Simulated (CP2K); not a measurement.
# C2H7Al (SMILES [CH3][AlH][CH3]) at PBE0/TZV2P-MOLOPT-PBE0-GTH (core potential)

Aim: the energy change on altering one bond length of C2H7Al at PBE0/TZV2P-MOLOPT-PBE0-GTH (core potential), from 2 runs. 

The calculation is run with CP2K 2026.2.

## Step 1: The molecule

The species is C2H7Al (10 atoms), meant as a singlet with charge 0. As SMILES, `[CH3][AlH][CH3]`. The shape is that of a PBE0-D4/def2-TZVP optimisation.

Bond lengths: C1–Al2 1.954 Å, Al2–C3 1.954 Å, C1–H4 1.095 Å, C1–H5 1.092 Å, C1–H6 1.096 Å, Al2–H7 1.595 Å, C3–H8 1.093 Å, C3–H9 1.095 Å, C3–H10 1.096 Å. Some angles: C1–Al2–C3 121.2°, C1–Al2–H7 120.2°, C3–Al2–H7 118.5°, Al2–C1–H4 111.1°, Al2–C1–H5 113.4°, Al2–C1–H6 110.4°, Al2–C3–H8 113.4°, Al2–C3–H9 111.0°, Al2–C3–H10 110.5°, H4–C1–H5 108.0°.

## Step 2: A single-point energy at PBE0/TZV2P-MOLOPT-PBE0-GTH (core potential)

job.inp reads:

```
&FORCE_EVAL
  METHOD QUICKSTEP
  &DFT
    BASIS_SET_FILE_NAME BASIS_MOLOPT_UZH
    BASIS_SET_FILE_NAME BASIS_ADMM_UZH
    POTENTIAL_FILE_NAME POTENTIAL_UZH
    CHARGE 0
    MULTIPLICITY 1
    &QS
      METHOD GPW
      EPS_DEFAULT 1.0E-10
    &END QS
    &MGRID
      CUTOFF 400
      REL_CUTOFF 50
      NGRIDS 4
    &END MGRID
    &POISSON
      PERIODIC NONE
      POISSON_SOLVER WAVELET
    &END POISSON
    &SCF
      SCF_GUESS ATOMIC
      EPS_SCF 1.0E-06
      MAX_SCF 80
      ADDED_MOS 10
      &DIAGONALIZATION
        ALGORITHM STANDARD
      &END DIAGONALIZATION
      &MIXING
        METHOD DIRECT_P_MIXING
        ALPHA 0.4
      &END MIXING
    &END SCF
    &XC
      &XC_FUNCTIONAL
        &PBE
          SCALE_X 0.75
          SCALE_C 1.0
        &END PBE
      &END XC_FUNCTIONAL
      &HF
        FRACTION 0.25
        &SCREENING
          EPS_SCHWARZ 1.0E-09
          SCREEN_ON_INITIAL_P F
        &END SCREENING
        &INTERACTION_POTENTIAL
          POTENTIAL_TYPE COULOMB
        &END INTERACTION_POTENTIAL
        &MEMORY
          MAX_MEMORY 1050
        &END MEMORY
      &END HF
    &END XC
    &AUXILIARY_DENSITY_MATRIX_METHOD
      ADMM_TYPE ADMMS
      EXCH_CORRECTION_FUNC PBEX
    &END AUXILIARY_DENSITY_MATRIX_METHOD
    &PRINT
      &MOMENTS
        PERIODIC F
        REFERENCE COM
        MAX_MOMENT 1
      &END MOMENTS
      &MO ON
        ENERGIES T
        OCCUPATION_NUMBERS T
        NDIGITS 6
        &EACH
          QS_SCF 0
        &END EACH
        ADD_LAST NUMERIC
      &END MO
      &HIRSHFELD OFF
      &END HIRSHFELD
    &END PRINT
  &END DFT
  &SUBSYS
    &CELL
      ABC [angstrom] 13.8 13.8 13.8
      PERIODIC NONE
    &END CELL
    &COORD
      UNIT bohr
      C     -2.3037651     1.7453510    -1.4802225
      Al     0.9388159     0.0411960    -1.0136491
      C      1.7081234    -1.7933501     2.0970291
      H     -3.8814975     0.4406841    -1.1738979
      H     -2.5265638     2.5860902    -3.3519962
      H     -2.5327999     3.2573209    -0.0823921
      H      3.0343332     0.1489104    -3.1770076
      H      0.1303911    -1.8519316     3.4279632
      H      2.2712618    -3.7433585     1.6899821
      H      3.3189260    -0.9276666     3.0698601
    &END COORD
    &TOPOLOGY
      &CENTER_COORDINATES
      &END CENTER_COORDINATES
    &END TOPOLOGY
    &KIND C
      BASIS_SET ORB TZV2P-MOLOPT-PBE0-GTH-q4
      BASIS_SET AUX_FIT admm-tzp-q4
      POTENTIAL GTH-PBE0-q4
    &END KIND
    &KIND Al
      BASIS_SET ORB TZV2P-MOLOPT-PBE0-GTH-q3
      BASIS_SET AUX_FIT admm-tzp-q3
      POTENTIAL GTH-PBE0-q3
    &END KIND
    &KIND H
      BASIS_SET ORB TZV2P-MOLOPT-PBE0-GTH-q1
      BASIS_SET AUX_FIT admm-tzp-q1
      POTENTIAL GTH-PBE0-q1
    &END KIND
  &END SUBSYS
&END FORCE_EVAL

&GLOBAL
  PROJECT_NAME job
  RUN_TYPE ENERGY
  PRINT_LEVEL MEDIUM
&END GLOBAL
```

Run with:

```bash
$ OMP_NUM_THREADS=1 cp2k.psmp -i job.inp -o job.out
```

What it wrote:

```text
CP2K| version string:                                       CP2K version 2026.2
[...]
 GLOBAL| Method name                                                        CP2K
[...]
 GLOBAL| Run type                                                         ENERGY
[...]
 DFT| Spin restricted Kohn-Sham (RKS) calculation                            RKS
 DFT| Multiplicity                                                             1
[...]
 DFT| Charge                                                                   0
[...]
 FUNCTIONAL| PBE:
 QS| Method:                                                                 GPW
[...]
 QS| Density cutoff [a.u.]:                                                200.0
[...]
 QS| Relative density cutoff [a.u.]:                                        25.0
[...]
                             - Atoms:                                         10
[...]
                             - Spherical basis functions:                    185
[...]
 Number of electrons:                                                         18
[...]
     1 P_Mix/Diag. 0.40E+00   14.3     3.02867216       -14.9288081468 -1.49E+01
[...]
    16 DIIS/Diag.  0.22E-06   11.8     0.00000015       -17.5941122954 -7.46E-13
  *** SCF run converged in    16 steps ***
[...]
  Overlap energy of the core charge distribution:               0.00000187438240
  Self energy of the core charge distribution:                -41.88847948572622
  Core Hamiltonian energy:                                     12.96013993297989
  Hartree energy:                                              18.11240297809691
  Exchange-correlation energy:                                 -5.21781780643799
  Hartree-Fock Exchange energy:                                -1.56035978868986
  Total energy:                                               -17.59411229539488
[...]
                     Mulliken Population Analysis
 #  Atom  Element  Kind  Atomic population                           Net charge
       1     C        1          4.407927                             -0.407927
       2     Al       2          2.474900                              0.525100
       3     C        1          4.407666                             -0.407666
       4     H        3          0.937712                              0.062288
       5     H        3          0.934917                              0.065083
       6     H        3          0.938033                              0.061967
       7     H        3          1.086470                             -0.086470
       8     H        3          0.937683                              0.062317
       9     H        3          0.937042                              0.062958
      10     H        3          0.937649                              0.062351
 # Total charge                             18.000000                 -0.000000
[...]
  Dipole moment [Debye]
    X= -0.4525089E+00 Y= -0.2253674E-01 Z=  0.4646119E+00  Total=      0.6489502
 ENERGY| Total FORCE_EVAL ( QS ) energy [hartree]            -17.594112295394876
[...]
```

Wall time 3.1 min (1 thread of Intel Xeon at 2.60GHz (Ice Lake), shared host); peak memory 2.4 GiB.

## Step 3: The distorted shape at the same level

qs.inp reads:

```
&GLOBAL
 PROJECT_NAME qs
 RUN_TYPE ENERGY
 PRINT_LEVEL MEDIUM
&END GLOBAL

&FORCE_EVAL
 METHOD QS
 &DFT
  BASIS_SET_FILE_NAME BASIS_MOLOPT_UZH
  BASIS_SET_FILE_NAME BASIS_ADMM_UZH
  POTENTIAL_FILE_NAME POTENTIAL_UZH
  &QS
   METHOD GPW
   EPS_DEFAULT 1.0E-10
  &END QS
  &MGRID
   CUTOFF 400
   REL_CUTOFF 50
   NGRIDS 4
  &END MGRID
  &POISSON
   PERIODIC NONE
   POISSON_SOLVER WAVELET
  &END POISSON
  &SCF
   SCF_GUESS ATOMIC
   EPS_SCF 1.0E-06
   MAX_SCF 80
   ADDED_MOS 3
   &DIAGONALIZATION
    ALGORITHM STANDARD
   &END DIAGONALIZATION
   &MIXING
    METHOD DIRECT_P_MIXING
    ALPHA 0.4
   &END MIXING
  &END SCF
  &XC
   &XC_FUNCTIONAL
    &PBE
     SCALE_X 0.75
     SCALE_C 1.0
    &END PBE
   &END XC_FUNCTIONAL
   &HF
    FRACTION 0.25
    &SCREENING
     EPS_SCHWARZ 1.0E-09
    &END SCREENING
    &MEMORY
     MAX_MEMORY 1050
    &END MEMORY
   &END HF
  &END XC
  &AUXILIARY_DENSITY_MATRIX_METHOD
   ADMM_TYPE ADMMS
   EXCH_CORRECTION_FUNC PBEX
  &END AUXILIARY_DENSITY_MATRIX_METHOD
  &PRINT
   &MOMENTS
    PERIODIC F
    REFERENCE COM
    MAX_MOMENT 1
   &END MOMENTS
   &MO ON
    ENERGIES T
    OCCUPATION_NUMBERS T
    NDIGITS 6
    &EACH
     QS_SCF 0
    &END EACH
    ADD_LAST NUMERIC
   &END MO
   &HIRSHFELD OFF
   &END HIRSHFELD
  &END PRINT
 &END DFT
 &SUBSYS
  &CELL
   ABC 13.9 13.9 13.9
   PERIODIC NONE
  &END CELL
  &COORD
   UNIT bohr
   C     -2.3882510     2.0379033    -1.4191541
   Al     0.8543301     0.3337483    -0.9525807
   C      1.6236376    -1.5007978     2.1580975
   H     -3.9659833     0.7332364    -1.1128295
   H     -2.6110497     2.8786425    -3.2909278
   H     -2.6172858     3.5498732    -0.0213237
   H      2.9498474     0.4414627    -3.1159392
   H      0.0459052    -1.5593793     3.4890316
   H      2.2712618    -3.7433585     1.6899821
   H      3.2344401    -0.6351143     3.1309285
  &END COORD
  &TOPOLOGY
   &CENTER_COORDINATES
   &END CENTER_COORDINATES
  &END TOPOLOGY
  &KIND C
   BASIS_SET ORB TZV2P-MOLOPT-PBE0-GTH-q4
   BASIS_SET AUX_FIT admm-tzp-q4
   POTENTIAL GTH-PBE0-q4
  &END KIND
  &KIND Al
   BASIS_SET ORB TZV2P-MOLOPT-PBE0-GTH-q3
   BASIS_SET AUX_FIT admm-tzp-q3
   POTENTIAL GTH-PBE0-q3
  &END KIND
  &KIND H
   BASIS_SET ORB TZV2P-MOLOPT-PBE0-GTH-q1
   BASIS_SET AUX_FIT admm-tzp-q1
   POTENTIAL GTH-PBE0-q1
  &END KIND
 &END SUBSYS
&END FORCE_EVAL
```

Run with:

```bash
$ OMP_NUM_THREADS=1 cp2k.psmp -i qs.inp -o qs.out
```

What it wrote:

```text
CP2K| version string:                                       CP2K version 2026.2
[...]
 GLOBAL| Method name                                                        CP2K
[...]
 GLOBAL| Run type                                                         ENERGY
[...]
 DFT| Spin restricted Kohn-Sham (RKS) calculation                            RKS
 DFT| Multiplicity                                                             1
[...]
 DFT| Charge                                                                   0
[...]
 FUNCTIONAL| PBE:
 QS| Method:                                                                 GPW
[...]
 QS| Density cutoff [a.u.]:                                                200.0
[...]
 QS| Relative density cutoff [a.u.]:                                        25.0
[...]
                             - Atoms:                                         10
[...]
                             - Spherical basis functions:                    185
[...]
 Number of electrons:                                                         18
[...]
     1 P_Mix/Diag. 0.40E+00   16.1     2.82961559       -14.8846638672 -1.49E+01
[...]
    15 DIIS/Diag.  0.14E-05   11.4     0.00000098       -17.5818787718 -1.07E-11
  *** SCF run converged in    15 steps ***
[...]
  Overlap energy of the core charge distribution:               0.00000157161949
  Self energy of the core charge distribution:                -41.88847948572622
  Core Hamiltonian energy:                                     12.81757871576591
  Hartree energy:                                              18.21597533868816
  Exchange-correlation energy:                                 -5.17989064154961
  Hartree-Fock Exchange energy:                                -1.54706427064363
  Total energy:                                               -17.58187877184590
[...]
                     Mulliken Population Analysis
 #  Atom  Element  Kind  Atomic population                           Net charge
       1     C        1          4.407506                             -0.407506
       2     Al       2          2.478242                              0.521758
       3     C        1          4.420044                             -0.420044
       4     H        3          0.937456                              0.062544
       5     H        3          0.934565                              0.065435
       6     H        3          0.938044                              0.061956
       7     H        3          1.085885                             -0.085885
       8     H        3          0.931220                              0.068780
       9     H        3          0.935725                              0.064275
      10     H        3          0.931314                              0.068686
 # Total charge                             18.000000                 -0.000000
[...]
  Dipole moment [Debye]
    X= -0.4859157E+00 Y=  0.6881977E-01 Z=  0.4796467E+00  Total=      0.6862297
 ENERGY| Total FORCE_EVAL ( QS ) energy [hartree]            -17.581878771845897
[...]
```

Wall time 3 min (1 thread of Intel Xeon at 2.60GHz (Ice Lake), shared host); peak memory 2.4 GiB.

## Step 4: Summary of results

At PBE0/TZV2P-MOLOPT-PBE0-GTH (core potential):

| quantity | value |
| --- | --- |
| first shape: total energy | -17.59411 Eh |
| first shape: dipole moment | 0.65 D |
| first shape: HOMO energy | -7.75 eV |
| first shape: LUMO energy | -0.79 eV |
| first shape: HOMO–LUMO gap | 6.96 eV |
| distorted shape: total energy | -17.58188 Eh |
| distorted shape: dipole moment | 0.69 D |
| distorted shape: HOMO energy | -7.76 eV |
| distorted shape: LUMO energy | -0.80 eV |
| distorted shape: HOMO–LUMO gap | 6.96 eV |
| energy change with the C3–H9 bond stretched from 1.095 to 1.260 Å | 0.333 eV |

In words: With the C3–H9 bond stretched from 1.095 to 1.260 Å the energy rises by 0.33 eV (7.7 kcal/mol).
